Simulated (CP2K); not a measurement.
**C2H7Si (SMILES C[SiH]C) at GFN2-xTB**

What is the vertical ionisation energy of C2H7Si at GFN2-xTB? 

The results are computed with CP2K 2026.2.

1 further run of the same task is left out (set aside as unsound or not needed). Runs told in other sessions of the task aren't counted.

### Step 1. The system as given

C2H7Si has 10 atoms, charge 0, and is taken as a doublet. SMILES: `C[SiH]C`. The shape is that of a PBE0-D4/def2-TZVP optimisation.

Bond lengths: C1–Si2 1.877 Å, Si2–C3 1.877 Å, C1–H4 1.095 Å, C1–H5 1.092 Å, C1–H6 1.092 Å, Si2–H7 1.495 Å, C3–H8 1.092 Å, C3–H9 1.092 Å, C3–H10 1.095 Å. Some angles: C1–Si2–C3 111.8°, C1–Si2–H7 110.2°, C3–Si2–H7 110.2°, Si2–C1–H4 110.5°, Si2–C1–H5 111.1°, Si2–C1–H6 111.0°, Si2–C3–H8 111.0°, Si2–C3–H9 111.1°, Si2–C3–H10 110.5°, H4–C1–H5 108.0°.

### Step 2. A single-point energy at GFN2-xTB

The input, gas.inp:

```
&GLOBAL
 PROJECT gas
 RUN_TYPE ENERGY
 PRINT_LEVEL MEDIUM
&END GLOBAL

&FORCE_EVAL
 METHOD QS
 &DFT
  CHARGE 0
  MULTIPLICITY 2
  SPIN_POLARIZED T
  &QS
   METHOD XTB
   EPS_DEFAULT 1.0E-10
   &XTB
    GFN_TYPE TBLITE
    &TBLITE
     METHOD GFN2
    &END TBLITE
    CHECK_ATOMIC_CHARGES F
   &END XTB
  &END QS
  &POISSON
   PERIODIC NONE
   POISSON_SOLVER ANALYTIC
  &END POISSON
  &SCF
   SCF_GUESS ATOMIC
   EPS_SCF 1.0E-07
   MAX_SCF 150
   ADDED_MOS 8
   &DIAGONALIZATION
    ALGORITHM STANDARD
   &END DIAGONALIZATION
   &MIXING
    METHOD DIRECT_P_MIXING
    ALPHA 0.4
   &END MIXING
   &SMEAR ON
    METHOD FERMI_DIRAC
    ELECTRONIC_TEMPERATURE [K] 300
    FIXED_MAGNETIC_MOMENT 1.0
   &END SMEAR
  &END SCF
  &PRINT
   &MOMENTS
    PERIODIC F
    REFERENCE COM
    MAX_MOMENT 1
   &END MOMENTS
   &MO ON
    ENERGIES T
    OCCUPATION_NUMBERS T
    NDIGITS 6
    &EACH
     QS_SCF 0
    &END EACH
    ADD_LAST NUMERIC
   &END MO
   &HIRSHFELD OFF
   &END HIRSHFELD
  &END PRINT
 &END DFT
 &SUBSYS
  &CELL
   ABC [angstrom] 15.6 15.4 15.4
   PERIODIC NONE
  &END CELL
  &COORD
   C      6.830200     8.498850     6.667400
   Si     8.475000     8.446250     7.569900
   C      8.640500     6.906550     8.630400
   H      6.721800     7.626150     6.014600
   H      6.750100     9.395150     6.049100
   H      5.996400     8.497750     7.373200
   H      9.602600     8.521850     6.591400
   H      7.852000     6.864850     9.385400
   H      9.603600     6.885250     9.144200
   H      8.565800     6.004850     8.013200
  &END COORD
 &END SUBSYS
&END FORCE_EVAL
```

On the command line:

```sh
$ OMP_NUM_THREADS=1 cp2k.psmp -i gas.inp -o gas.out
```

The program printed:

```text
CP2K| version string:                                       CP2K version 2026.2
[...]
 GLOBAL| Method name                                                        CP2K
[...]
 GLOBAL| Run type                                                         ENERGY
[...]
                             - Atoms:                                         10
[...]
                             - Spherical basis functions:                     24
[...]
 Number of electrons:                                                         10
[...]
  *** SCF run converged in    15 steps ***
[...]
  Fermi energy:                                                -0.24139387956368
[...]
 TB_DIPOLE| Moment [Debye]          0.29355548       0.78173733       0.36328833
 TB_DIPOLE| Derivative [a.u.]       0.00000000       0.00000000       0.00000000
[...]
 ENERGY| Total FORCE_EVAL ( QS ) energy [hartree]             -9.506815704298948
[...]
```

It took 0.3 s on 1 thread of Arm Neoverse V1, shared host.

### Step 3. The singlet cation, same level

The input, calc.inp:

```
&FORCE_EVAL
  METHOD QS
  &DFT
    CHARGE 1
    ! Quickstep
    &QS
      METHOD XTB
      EPS_DEFAULT 1.0E-10
      &XTB
        GFN_TYPE TBLITE
        &TBLITE
          METHOD GFN2
        &END TBLITE
        CHECK_ATOMIC_CHARGES F
      &END XTB
    &END QS
    ! isolated system
    &POISSON
      PERIODIC NONE
      POISSON_SOLVER ANALYTIC
    &END POISSON
    &SCF
      SCF_GUESS ATOMIC
      EPS_SCF 1.0E-07
      MAX_SCF 150
      ADDED_MOS 8
      &DIAGONALIZATION
        ALGORITHM STANDARD
      &END DIAGONALIZATION
      &MIXING
        METHOD DIRECT_P_MIXING
        ALPHA 0.4
      &END MIXING
      &SMEAR ON
        METHOD FERMI_DIRAC
        ELECTRONIC_TEMPERATURE [K] 300
      &END SMEAR
    &END SCF
    &PRINT
      &MOMENTS
        PERIODIC F
        REFERENCE COM
        MAX_MOMENT 1
      &END MOMENTS
      &MO ON
        ENERGIES T
        OCCUPATION_NUMBERS T
        NDIGITS 6
        &EACH
          QS_SCF 0
        &END EACH
        ADD_LAST NUMERIC
      &END MO
      &HIRSHFELD OFF
      &END HIRSHFELD
    &END PRINT
  &END DFT
  ! atoms, cell and kinds
  &SUBSYS
    &CELL
      ABC 15.6 15.4 15.4
      PERIODIC NONE
    &END CELL
    &COORD
      C      6.830200     8.498850     6.667400
      Si     8.475000     8.446250     7.569900
      C      8.640500     6.906550     8.630400
      H      6.721800     7.626150     6.014600
      H      6.750100     9.395150     6.049100
      H      5.996400     8.497750     7.373200
      H      9.602600     8.521850     6.591400
      H      7.852000     6.864850     9.385400
      H      9.603600     6.885250     9.144200
      H      8.565800     6.004850     8.013200
    &END COORD
  &END SUBSYS
&END FORCE_EVAL
&GLOBAL
  PROJECT calc
  RUN_TYPE ENERGY
  PRINT_LEVEL MEDIUM
&END GLOBAL
```

On the command line:

```sh
$ OMP_NUM_THREADS=1 cp2k.psmp calc.inp > calc.out
```

The program printed:

```text
CP2K| version string:                                       CP2K version 2026.2
[...]
 GLOBAL| Method name                                                        CP2K
[...]
 GLOBAL| Run type                                                         ENERGY
[...]
                             - Atoms:                                         10
[...]
                             - Spherical basis functions:                     24
[...]
 Number of electrons:                                                         18
[...]
  *** SCF run converged in    24 steps ***
[...]
  Fermi energy:                                                -0.53772847491620
[...]
 TB_DIPOLE| Moment [Debye]          0.38494095       0.18230406      -0.20722726
 TB_DIPOLE| Derivative [a.u.]       0.00000000       0.00000000       0.00000000
[...]
 ENERGY| Total FORCE_EVAL ( QS ) energy [hartree]             -9.112562278121073
[...]
```

It took 0.28 s on 1 thread of Arm Neoverse V1, shared host.

### Step 4. What came out

Level: GFN2-xTB.

```
                                                 quantity          value
                             doublet C2H7Si: total energy    -9.50682 Eh
doublet C2H7Si: dipole moment (from atomic charges alone)         0.91 D
       doublet C2H7Si: HOMO energy (highest over α and β)       -7.77 eV
        doublet C2H7Si: LUMO energy (lowest over α and β)       -7.10 eV
                        doublet C2H7Si: dispersion energy  -12.29 kJ/mol
                             singlet cation: total energy    -9.11256 Eh
                              singlet cation: HOMO energy      -16.92 eV
                              singlet cation: LUMO energy      -13.74 eV
                            singlet cation: HOMO–LUMO gap        3.18 eV
                        singlet cation: dispersion energy   -9.32 kJ/mol
       vertical ionisation energy (to the singlet cation)      10.728 eV
```

Removing an electron at fixed nuclei costs 10.73 eV (247 kcal/mol). Only the singlet of the ionised species was computed; a triplet could lie lower. xTB total energies overstate such differences by several eV unless an empirical shift is taken off; none is applied here. The dipole (doublet C2H7Si) comes from point charges on the atoms alone, without atomic dipoles, so it is partial.
